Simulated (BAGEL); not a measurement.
**CH3F (SMILES CF): a chain of runs**

Wanted: a single-point energy (HF/def2-SVP), then a single-point energy (NEVPT2(2,2)/def2-SVP), then the energy (CASPT2(2,2)/def2-SVP) of CH3F. 

The results are computed with BAGEL 1.2.2.

2 further runs of the same task are left out: 2 set aside as unsound or not needed.

### 1 The molecule

CH3F has 5 atoms, charge 0, and is taken as a singlet. SMILES: `CF`. The C1–F2 distance was set to 3.166 Å, away from the relaxed value. At this shape a bond of the SMILES string is far longer than usual.

Bond lengths: C1–H3 1.092 Å, C1–H4 1.092 Å, C1–H5 1.092 Å. Angles: H3–C1–H4 109.9°, H3–C1–H5 109.9°, H4–C1–H5 109.9°.

### 2 The energy at HF/def2-SVP (density fitting with svp-jkfit) (run 1)

hf.json

```json
{ "bagel": [

{
  "title": "molecule",
  "basis": "svp",
  "df_basis": "svp-jkfit",
  "angstrom": false,
  "geometry": [
    { "atom": "C", "xyz": [    -2.90818268,     1.88844678,     0.44809375 ] },
    { "atom": "F", "xyz": [     2.06754935,    -1.34265041,    -0.31860782 ] },
    { "atom": "H", "xyz": [    -4.54846496,     0.64160548,     0.32374977 ] },
    { "atom": "H", "xyz": [    -3.01041686,     3.33049679,    -1.02551468 ] },
    { "atom": "H", "xyz": [    -2.84979014,     2.78720052,     2.30550556 ] }
  ]
},

{ "title": "hf", "charge": 0 },

{ "title": "print", "file": "orbitals.molden", "orbitals": true }

]}
```

Started as:

```console
$ BAGEL_NUM_THREADS=1 BAGEL hf.json > hf.out
```

What it wrote:

```text
* using 1 threads per process

  ===============================================================
  ===============================================================

  *** Geometry ***

  { "atom" : "C", "xyz" : [     -2.908183,      1.888447,      0.448094 ] },
  { "atom" : "F", "xyz" : [      2.067549,     -1.342650,     -0.318608 ] },
  { "atom" : "H", "xyz" : [     -4.548465,      0.641605,      0.323750 ] },
  { "atom" : "H", "xyz" : [     -3.010417,      3.330497,     -1.025515 ] },
  { "atom" : "H", "xyz" : [     -2.849790,      2.787201,      2.305506 ] },

  Number of auxiliary basis functions:      206

  Since a DF basis is specified, we compute 2- and 3-index integrals:
    o Being stored without compression. Storage requirement is 0.003 GB

  Number of basis functions:       43
  Number of electrons      :       18

    * METHOD: MOLECULE                             0.05

  *** RHF ***

  === Nuclear Repulsion ===
    22.5268693779

      * DIIS with orbital gradients will be used.

  === RHF iteration (svp) ===
      0       -138.41038193          0.03083591           0.00
      1       -137.40667870          0.06209793           0.00
      2       -138.57188330          0.01604178           0.00
      3       -138.59708658          0.01076542           0.00
      4       -138.62317020          0.00523409           0.00
      5       -138.64033729          0.00214793           0.00
      6       -138.64364009          0.00106608           0.00
      7       -138.64458030          0.00045845           0.00
      8       -138.64466975          0.00006821           0.00
      9       -138.64467041          0.00001056           0.00
     10       -138.64467049          0.00000225           0.00
     11       -138.64467049          0.00000069           0.00
     12       -138.64467049          0.00000014           0.00
     13       -138.64467049          0.00000007           0.00
     14       -138.64467049          0.00000005           0.00
     15       -138.64467049          0.00000003           0.00
     16       -138.64467049          0.00000001           0.00
     17       -138.64467049          0.00000000           0.00
    * SCF iteration converged.

    * Permanent dipole moment:
           (    3.254548,    -2.113453,    -0.501481) a.u.

    * METHOD: HF                                   0.15

    * METHOD: PRINT                                0.01

  ===============================================================
```

Wall time 0.36 s (1 thread of Arm Neoverse N1, shared host); peak memory 0.14 GiB.

### 3 The energy at NEVPT2(2,2)/def2-SVP (density fitting with svp-jkfit) (run 2)

job.json

```json
{ "bagel": [

{
  "title": "molecule",
  "basis": "svp",
  "df_basis": "svp-jkfit",
  "angstrom": false,
  "geometry": [
    { "atom": "C", "xyz": [    -2.90818268,     1.88844678,     0.44809375 ] },
    { "atom": "F", "xyz": [     2.06754935,    -1.34265041,    -0.31860782 ] },
    { "atom": "H", "xyz": [    -4.54846496,     0.64160548,     0.32374977 ] },
    { "atom": "H", "xyz": [    -3.01041686,     3.33049679,    -1.02551468 ] },
    { "atom": "H", "xyz": [    -2.84979014,     2.78720052,     2.30550556 ] }
  ]
},

{
  "title": "hf"
},

{
  "title": "nevpt2",
  "nstate": 1,
  "nact": 2,
  "nclosed": 8,
  "active": [9, 10],
  "maxiter": 200,
  "natocc": true,
  "ncore": 2
},

{
  "title": "print",
  "file": "orbitals.molden",
  "orbitals": true
}

]}
```

Started as:

```console
$ BAGEL_NUM_THREADS=1 BAGEL job.json > job.out
```

What it wrote:

```text
* using 1 threads per process

  ===============================================================
  ===============================================================

  *** Geometry ***

  { "atom" : "C", "xyz" : [     -2.908183,      1.888447,      0.448094 ] },
  { "atom" : "F", "xyz" : [      2.067549,     -1.342650,     -0.318608 ] },
  { "atom" : "H", "xyz" : [     -4.548465,      0.641605,      0.323750 ] },
  { "atom" : "H", "xyz" : [     -3.010417,      3.330497,     -1.025515 ] },
  { "atom" : "H", "xyz" : [     -2.849790,      2.787201,      2.305506 ] },

  Number of auxiliary basis functions:      206

  Since a DF basis is specified, we compute 2- and 3-index integrals:
    o Being stored without compression. Storage requirement is 0.003 GB

[... 18 lines left out ...]
    * SCF iteration converged.
[... 1 line left out ...]
    * Permanent dipole moment:
[... 28 lines left out ...]
    * Second-order optimization converged. *

     guess   0:   closed 1.                   open ..

  === FCI iteration ===

      0  0      -138.56747782     1.56e-01      0.00
      1  0      -138.77196651     5.46e-02      0.00
      2  0 *    -138.80373343     7.18e-16      0.00

     * ci vector, state   0, <S^2> = 0.0000
       2.     0.7698921842
       .2    -0.6381739768

  === DF-NEVPT2 calculation ===

    * 3-index integral transformation done
    * assembly done

      NEVPT2 correlation energy:   -0.2729628676      0.04

          (+0)     -0.1851022254
          (+0)'    -0.0140688630
          (+1)     -0.0142986930
          (+1)'    -0.0000000000
          (+2)     -0.0000699588
          (-1)     -0.0593299109
          (-1)'     0.0000000000
          (-2)     -0.0000932165

      NEVPT2 total energy:       -139.0766962932

    * METHOD: NEVPT2                               0.42

    * METHOD: PRINT                                0.01

  ===============================================================
```

It took 0.78 s on 1 thread of Arm Neoverse N1, shared host; peak memory 0.14 GiB.

### 4 A single-point energy at CASPT2(2,2)/def2-SVP (density fitting with svp-jkfit) (run 3)

job.json

```json
{ "bagel" : [

{
  "title" : "molecule",
  "basis" : "svp",
  "df_basis" : "svp-jkfit",
  "angstrom" : "false",
  "geometry" : [
    { "atom" : "C", "xyz" : [ -2.90818268,  1.88844678,  0.44809375 ] },
    { "atom" : "F", "xyz" : [  2.06754935, -1.34265041, -0.31860782 ] },
    { "atom" : "H", "xyz" : [ -4.54846496,  0.64160548,  0.32374977 ] },
    { "atom" : "H", "xyz" : [ -3.01041686,  3.33049679, -1.02551468 ] },
    { "atom" : "H", "xyz" : [ -2.84979014,  2.78720052,  2.30550556 ] }
  ]
},
{
  "title" : "hf"
},
{
  "title" : "casscf",
  "nstate" : 1,
  "nact" : 2,
  "nclosed" : 8,
  "active" : [9, 10],
  "maxiter" : 200,
  "natocc" : "true"
},
{
  "title" : "print",
  "file" : "orbitals.molden",
  "orbitals" : "true"
},
{
  "title" : "smith",
  "method" : "caspt2",
  "ms" : "true",
  "xms" : "true",
  "sssr" : "true",
  "shift" : 0.2,
  "shift_imag" : "true",
  "ncore" : 2
}

]}
```

Started as:

```console
$ BAGEL_NUM_THREADS=1 BAGEL job.json > job.out
```

What it wrote:

```text
* using 1 threads per process

  ===============================================================
  ===============================================================

  *** Geometry ***

  { "atom" : "C", "xyz" : [     -2.908183,      1.888447,      0.448094 ] },
  { "atom" : "F", "xyz" : [      2.067549,     -1.342650,     -0.318608 ] },
  { "atom" : "H", "xyz" : [     -4.548465,      0.641605,      0.323750 ] },
  { "atom" : "H", "xyz" : [     -3.010417,      3.330497,     -1.025515 ] },
  { "atom" : "H", "xyz" : [     -2.849790,      2.787201,      2.305506 ] },

  Number of auxiliary basis functions:      206

  Since a DF basis is specified, we compute 2- and 3-index integrals:
    o Being stored without compression. Storage requirement is 0.003 GB

[... 18 lines left out ...]
    * SCF iteration converged.
[... 1 line left out ...]
    * Permanent dipole moment:
[... 27 lines left out ...]
    * Second-order optimization converged. *
[... 9 lines left out ...]
     * ci vector, state   0, <S^2> = 0.0000
[... 16 lines left out ...]
    * Zeroth order energy : state  0       -0.4986829284
[... 4 lines left out ...]
       #      aibj      arbs      arbi      airj      risj      airs      arst      rist         Etot      error   time
[... 2 lines left out ...]
       0  -0.18454  -0.00011  -0.06487  -0.01560  -0.00012  -0.01438  -0.00000   0.00000   -0.2796098  0.0010317   0.02
       1  -0.18454  -0.00011  -0.06494  -0.01560  -0.00012  -0.01443  -0.00000   0.00000   -0.2797447  0.0000757   0.02
       2  -0.18454  -0.00011  -0.06494  -0.01560  -0.00012  -0.01443  -0.00000  -0.00000   -0.2797457  0.0000066   0.02
       3  -0.18454  -0.00011  -0.06494  -0.01560  -0.00012  -0.01443  -0.00000   0.00000   -0.2797457  0.0000007   0.02

      ------------------------------------------------------------------------------------------------------------------

    * CASPT2 energy : state  0     -139.0844801376
        w/o shift correction       -139.0834790913
        reference weight              0.9307099666

    * METHOD: SMITH                                0.12

  ===============================================================
```

Wall time 0.87 s (1 thread of Arm Neoverse N1, shared host); peak memory 0.14 GiB.

### 5 What came out

| quantity | value |
| --- | --- |
| run 1, HF/def2-SVP: total energy | -138.64467 Eh |
| run 1, HF/def2-SVP: dipole moment | 9.95 D |
| run 1, HF/def2-SVP: HOMO energy | -9.34 eV |
| run 1, HF/def2-SVP: LUMO energy | -2.57 eV |
| run 1, HF/def2-SVP: HOMO–LUMO gap | 6.77 eV |
| run 2, NEVPT2(2,2)/def2-SVP: total energy | -139.07670 Eh |
| run 3, CASPT2(2,2)/def2-SVP: total energy | -139.08448 Eh |

In words: One bond (run 1, HF/def2-SVP) is far stretched, which a spin-restricted single reference describes badly; a broken-symmetry solution may lie lower.
